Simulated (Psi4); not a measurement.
# C2HNS (n.equiv.cchs): BLYP/6-311+G(d,p)

Aim: the vertical ionisation energy of C2HNS (n.equiv.cchs) at BLYP/6-311+G**, from 2 runs. 

The results are computed with Psi4 1.11.

### 1 The system as given

C2HNS: 5 atoms, total charge 0, spin state singlet. SMILES: `N#CC=S`. The shape is that of a GFN2-xTB optimisation.

Bond lengths: N1–C2 1.148 Å, C2–C3 1.402 Å, C3–S4 1.624 Å, C3–H5 1.087 Å. Angles: N1–C2–C3 178.8°, C2–C3–S4 122.3°, C2–C3–H5 116.6°, S4–C3–H5 121.2°.

### 2 Energy and gradient at BLYP/6-311+G(d,p)

Contents of calc.py:

```python
import psi4

psi4.set_memory('1600 MB')
psi4.set_num_threads(1)
psi4.set_output_file('psi4.out', False)

molecule = psi4.geometry("""
N     -1.99056191    -0.17831456     3.27661502
C     -0.83992657    -0.18445617     1.43704223
C      0.55930224    -0.13555005    -0.81127832
S      0.73279800     2.36639064    -2.58087456
H      1.53840714    -1.86808876    -1.32150438
units bohr
symmetry c1
""")

options = {'puream': True, 'e_convergence': 1e-09, 'd_convergence': 1e-08, 'scf_type': 'pk', 'dft_radial_points': 99, 'dft_spherical_points': 590}
psi4.set_options(options)

energy_value, wavefunction = psi4.gradient("blyp/6-311+G**", return_wfn=True)
psi4.oeprop(wavefunction, "LOWDIN_CHARGES", "WIBERG_LOWDIN_INDICES", "DIPOLE")
print('gradient / Eh bohr^-1')
print(energy_value.np.round(6))
print(f'energy = {wavefunction.energy():.10f} Eh')
for k, v in sorted(psi4.core.scalar_variables().items()):
    print(f'{k:45s} {v:18.10f}')
```

On the command line:

```console
python calc.py
```

psi4.out:

```text
[...]
  Running in c1 symmetry.
[...]
  Nuclear repulsion =  117.364669795645924
[...]
  Multiplicity = 1
[...]
  Nalpha       = 18
  Nbeta        = 18
[...]
    Number of basis functions: 102
[...]
   @RKS iter   1:  -529.14627461907082    8.66967e-02   1.03418e-02 ADIIS/DIIS
[...]
   @RKS iter  14:  -529.72072481852183   -4.43379e-12   5.00682e-09 DIIS
[...]
    Orbital Energies [Eh]
    ---------------------
    Doubly Occupied:
       1A    -88.126686     2A    -14.036788     3A    -10.023437
       4A     -9.972338     5A     -7.703978     6A     -5.733754
       7A     -5.731929     8A     -5.721053     9A     -0.863787
      10A     -0.778396    11A     -0.629119    12A     -0.496815
      13A     -0.405823    14A     -0.377972    15A     -0.342343
      16A     -0.325305    17A     -0.300469    18A     -0.230017
[...]
  @RKS Final Energy:  -529.72072481852183
   => Energetics <=
    Nuclear Repulsion Energy =            117.3646697956459235
    One-Electron Energy =                -959.2910587898531958
    Two-Electron Energy =                 355.9315724377223660
    DFT Exchange-Correlation Energy =     -43.7259082620369384
    Empirical Dispersion Energy =           0.0000000000000000
    VV10 Nonlocal Energy =                  0.0000000000000000
    Total Energy =                       -529.7207248185218305
[...]
  -Total Gradient:
     Atom            X                  Y                   Z
    ------   -----------------  -----------------  -----------------
       1        0.026642360160     0.000969744624    -0.042974729986
       2       -0.016508962265     0.001532608544     0.025253632465
       3       -0.005478253609     0.004574357987     0.005958327491
       4       -0.001991479284    -0.013473782749     0.011283402235
       5       -0.002669179300     0.006401528194     0.000485684298
[...]
 Multipole Moments:
 ------------------------------------------------------------------------------------
     Multipole            Electronic (a.u.)      Nuclear  (a.u.)        Total (a.u.)
 ------------------------------------------------------------------------------------
 L = 1.  Multiply by 2.5417464519 to convert [e a0] to [Debye]
 Dipole X            :         -0.2448156            0.8213372            0.5765216
 Dipole Y            :          1.0114620           -1.3765401           -0.3650780
 Dipole Z            :         -0.2219461           -0.4784753           -0.7004215
 Magnitude           :                                                    0.9778800
[...]
```

The script printed:

```text
gradient / Eh bohr^-1
[[ 0.026642  0.00097  -0.042975]
 [-0.016509  0.001533  0.025254]
 [-0.005478  0.004574  0.005958]
 [-0.001991 -0.013474  0.011283]
 [-0.002669  0.006402  0.000486]]
energy = -529.7207248185 Eh
CURRENT ENERGY                                   -529.7207248185
CURRENT REFERENCE ENERGY                         -529.7207248185
DD SOLVATION ENERGY                                 0.0000000000
DFT FUNCTIONAL TOTAL ENERGY                      -529.7207248185
DFT TOTAL ENERGY                                 -529.7207248185
DFT VV10 ENERGY                                     0.0000000000
DFT XC ENERGY                                     -43.7259082620
GRID ELECTRONS ALPHA                               17.9999999687
GRID ELECTRONS BETA                                17.9999999687
GRID ELECTRONS TOTAL                               35.9999999374
NUCLEAR REPULSION ENERGY                          117.3646697956
ONE-ELECTRON ENERGY                              -959.2910587899
PCM POLARIZATION ENERGY                             0.0000000000
PE ENERGY                                           0.0000000000
SCF ITERATION ENERGY                             -529.7207248185
SCF ITERATIONS                                     14.0000000000
SCF TOTAL ENERGY                                 -529.7207248185
TWO-ELECTRON ENERGY                               355.9315724377
XC GRID RADIAL POINTS                              99.0000000000
XC GRID SPHERICAL POINTS                          590.0000000000
XC GRID TOTAL POINTS                           282732.0000000000
```

It took 35 s on 1 thread of AMD EPYC 7R43 (Zen 3), shared host; peak memory 0.65 GiB.

### 3 The doublet cation

Contents of c2hns.py:

```python
import psi4

psi4.set_memory('1600 MB')
psi4.set_num_threads(1)
psi4.core.set_output_file('run.log', False)

m = psi4.geometry("""
1 2
N     -1.053360    -0.094360     1.733910
C     -0.444470    -0.097610     0.760450
C      0.295970    -0.071730    -0.429310
S      0.387780     1.252240    -1.365740
H      0.814090    -0.988550    -0.699310
symmetry c1
""")

psi4.set_options({
    'basis': '6-311+G**',
    'reference': 'uks',
    'puream': True,
    'e_convergence': 1e-09,
    'd_convergence': 1e-08,
    'scf_type': 'pk',
    'dft_radial_points': 99,
    'dft_spherical_points': 590,
    'maxiter': 200,
})

e_tot, wfn = psi4.gradient("blyp", molecule=m, return_wfn=True)
print('gradient / Eh bohr^-1')
print(e_tot.np.round(6))
print(f'energy = {wfn.energy():.10f} Eh')
```

On the command line:

```console
python c2hns.py
```

run.log:

```text
[...]
  Running in c1 symmetry.
[...]
  Nuclear repulsion =  117.364669668188697
[...]
  Multiplicity = 2
[...]
  Nalpha       = 18
  Nbeta        = 17
[...]
    Number of basis functions: 102
[...]
   @UKS iter   1:  -528.68146094946860    5.51510e-01   1.05596e-02 ADIIS/DIIS
[...]
   @UKS iter  17:  -529.36081289242861   -2.95586e-12   6.79238e-09 DIIS
[...]
   @S^2 Observed:                7.580084887E-01
[...]
    Orbital Energies [Eh]
    ---------------------
    Alpha Occupied:
       1A    -88.460095     2A    -14.269535     3A    -10.285745
       4A    -10.199307     5A     -8.032307     6A     -6.064386
       7A     -6.056786     8A     -6.055276     9A     -1.092446
      10A     -1.055531    11A     -0.898747    12A     -0.754050
      13A     -0.684130    14A     -0.619029    15A     -0.558901
      16A     -0.547499    17A     -0.546310    18A     -0.543297
    Alpha Virtual:
      19A     -0.422943    20A     -0.264363    21A     -0.227064
      22A     -0.197622    23A     -0.167615    24A     -0.151753
      25A     -0.132407    26A     -0.121531    27A     -0.103237
[...]
  @UKS Final Energy:  -529.36081289242861
   => Energetics <=
    Nuclear Repulsion Energy =            117.3646696681886965
    One-Electron Energy =                -949.5857886810276796
    Two-Electron Energy =                 346.2780690327375055
    DFT Exchange-Correlation Energy =     -43.4177629123271700
    Empirical Dispersion Energy =           0.0000000000000000
    VV10 Nonlocal Energy =                  0.0000000000000000
    Total Energy =                       -529.3608128924286120
[...]
 Multipole Moments:
 ------------------------------------------------------------------------------------
     Multipole            Electronic (a.u.)      Nuclear  (a.u.)        Total (a.u.)
 ------------------------------------------------------------------------------------
 L = 1.  Multiply by 2.5417464519 to convert [e a0] to [Debye]
 Dipole X            :          0.0598429            0.8213372            0.8811801
 Dipole Y            :          1.3216809           -1.3765401           -0.0548591
 Dipole Z            :         -0.8909690           -0.4784753           -1.3694443
 Magnitude           :                                                    1.6293758
[...]
  -Total Gradient:
     Atom            X                  Y                   Z
    ------   -----------------  -----------------  -----------------
       1        0.030243764076     0.001165980318    -0.048939730644
       2       -0.024713495432    -0.001887996873     0.040519485014
       3        0.004125183671     0.004165450714    -0.009078174332
       4       -0.002674328193    -0.011209609846     0.011008391132
       5       -0.006986635244     0.007770570081     0.006496387769
[...]
```

The script printed:

```text
gradient / Eh bohr^-1
[[ 0.030244  0.001166 -0.04894 ]
 [-0.024713 -0.001888  0.040519]
 [ 0.004125  0.004165 -0.009078]
 [-0.002674 -0.01121   0.011008]
 [-0.006987  0.007771  0.006496]]
energy = -529.3608128924 Eh
```

Wall time 59 s (1 thread of AMD EPYC 7R43 (Zen 3), shared host); peak memory 0.65 GiB.

### 4 Results

Level: BLYP/6-311+G**.

| quantity | value |
| --- | --- |
| singlet C2HNS: total energy | -529.72072 Eh |
| singlet C2HNS: dipole moment | 2.49 D |
| singlet C2HNS: HOMO energy | -6.26 eV |
| singlet C2HNS: LUMO energy | -4.70 eV |
| singlet C2HNS: HOMO–LUMO gap | 1.56 eV |
| singlet C2HNS: largest force on an atom | 2.601 eV/Å |
| doublet cation: total energy | -529.36081 Eh |
| doublet cation: HOMO energy (highest over α and β) | -14.73 eV |
| doublet cation: LUMO energy (lowest over α and β) | -13.30 eV |
| doublet cation: ⟨S²⟩ | 0.758 |
| doublet cation: largest force on an atom | 2.959 eV/Å |
| vertical ionisation energy (to the doublet cation) | 9.794 eV |

**Reading.** Removing an electron at fixed nuclei costs 9.79 eV (945 kJ/mol). The largest force (singlet C2HNS) is 2.60 eV/Å: the shape isn't a stationary point for this species at this level. The negative HOMO energy of the first species, 6.26 eV, lies 3.53 eV below that difference.
